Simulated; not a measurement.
Results of r²SCAN (plane waves, PAW) for wurtzite ZnSe (metastable phase).

Settings: plane-wave cutoff 560 eV, 12×12×6 k mesh (along the axes of the cell as run), Fermi–Dirac smearing 0.01 eV, scalar-relativistic PAW data made under PBE.

Shape and atoms are relaxed at each volume.

The direct gap at Γ against volume; x = 100 ln(V/22.756 Å³). One gap is withheld.

```tsv
V (Å³/atom)	x	gap (eV)
21.846	-4.08	2.096
22.301	-2.02	2.006
22.756	0.00	1.919
23.211	1.98	1.833
23.667	3.93	?
```

Question: Fit a straight line to the rows shown, give the volume deformation potential and predict the withheld gap.

Answer: Means of the 4 rows: x̄ = -1.030, ȳ = 1.9635 eV. Σ(x − x̄)(y − ȳ) = -0.8848 and Σ(x − x̄)² = 20.404, so the slope is -0.0434 eV per unit of x, and dE_g/d ln V = -4.3 eV. At x = 3.93: 1.9635 + (-0.0434) × (3.93 − (-1.030)) = 1.748 eV. The run gives 1.751 eV, 0.003 eV above the line.

Spin–orbit coupling is not included.

The program is a first-principles code.
